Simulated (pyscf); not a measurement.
Four-centre exchange: HO–Al(Cl)–Cl (SMILES [OH][Al]([Cl])[Cl]) + HF (SMILES F) → HO–Al(Cl)–Cl (SMILES [OH][Al]([Cl])[Cl]) + HF (SMILES F)

Gas phase, singlet surface, charge 0. Bonds broken: O1–H5, F6–H7. Bonds formed: O1–H7, H5–F6. Single points on ωB97X-D3(BJ)/def2-SVP structures (PySCF, gas phase). MP2 and CC: frozen core, UHF for open shells. ΔMP2 is the change of the MP2 total energy from the triple- to the quadruple-zeta basis.

Transition state (Å):

```xyz
7

O     -0.3335     0.2349    -0.1838
Al    -1.6999    -0.7727    -0.2291
Cl    -1.4743    -2.7991     0.1376
Cl    -3.5515     0.0550    -0.6513
H      0.8082     0.3600    -0.0159
F      1.3520     1.4889    -0.1053
H      0.1223     1.2982    -0.2770
```

One imaginary mode, 2142i cm⁻¹; descent along it reached the two sides named, in the forms told below.

| bond | change | reactant side (Å) | saddle | product side |
|---|---|---|---|---|
| O1–H5 | breaks | 0.962 | 1.161 | 1.698 |
| F6–H7 | breaks | 0.938 | 1.256 | 3.2 |
| O1–H7 | forms | 1.698 | 1.161 | 0.962 |
| H5–F6 | forms | 3.2 | 1.256 | 0.937 |

Electronic energies relative to the separated reactants (kJ/mol):

```json
[
 {"level": "ωB97X-D3(BJ)/def2-TZVP", "barrier": "141.6", "reaction energy": "0.0", "reverse barrier": "141.6"},
 {"level": "PBE/def2-TZVP", "barrier": "107.7", "reaction energy": "0.0", "reverse barrier": "107.7"},
 {"level": "r²SCAN/def2-TZVP", "barrier": "121.6", "reaction energy": "0.0", "reverse barrier": "121.6"},
 {"level": "B3LYP-D3(BJ)/def2-TZVP", "barrier": "132.5", "reaction energy": "0.0", "reverse barrier": "132.5"},
 {"level": "PBE0-D3(BJ)/def2-TZVP", "barrier": "128.1", "reaction energy": "0.0", "reverse barrier": "128.1"},
 {"level": "M06-2X/def2-TZVP", "barrier": "137.4", "reaction energy": "0.0", "reverse barrier": "137.4"},
 {"level": "ωB97M-D3(BJ)/def2-TZVP", "barrier": "138.9", "reaction energy": "0.0", "reverse barrier": "138.9"},
 {"level": "HF/def2-TZVP", "barrier": "217.2", "reaction energy": "0.0", "reverse barrier": "217.2"},
 {"level": "MP2/def2-QZVPP", "barrier": "146.4", "reaction energy": "0.0", "reverse barrier": "146.4"},
 {"level": "CCSD/def2-TZVPP", "barrier": "165.2", "reaction energy": "0.0", "reverse barrier": "165.2"},
 {"level": "CCSD(T)/def2-TZVPP", "barrier": "153.2", "reaction energy": "0.0", "reverse barrier": "153.2"},
 {"level": "CCSD(T)/def2-TZVPP + ΔMP2(QZVPP)", "barrier": "154.0", "reaction energy": "0.0", "reverse barrier": "154.0"}
]
```

With CCSD(T)/def2-TZVPP + ΔMP2(QZVPP) energies and thermal terms (ideal gas, 1 atm, RRHO with modes under 100 cm⁻¹ raised to 100, one conformer, R ln 2 for chiral ones without a mode under 150 cm⁻¹), in kJ/mol:

| T (K) | ΔH‡ | ΔG‡ | ΔH | ΔG |
|---|---|---|---|---|
| 298 | 144.7 | 186.4 | 0.0 | 0.0 |
| 600 | 142.3 | 229.9 | 0.0 | 0.0 |
| 900 | 142.6 | 273.7 | 0.0 | 0.0 |
| 1200 | 144.5 | 317.1 | 0.0 | 0.0 |

On the reactant side the descent ends in a bound adduct, 34.9 kJ/mol under the separated species and 176.4 kJ/mol under the saddle at ωB97X-D3(BJ)/def2-TZVP. On the product side the descent ends in a bound adduct, 34.9 kJ/mol under the separated species and 176.4 kJ/mol under the saddle at ωB97X-D3(BJ)/def2-TZVP. This is the saddle that the search found; another between the same sides may lie lower. The CCSD(T) − MP2 part came from the unnamed code, without density fitting, on the same reference.
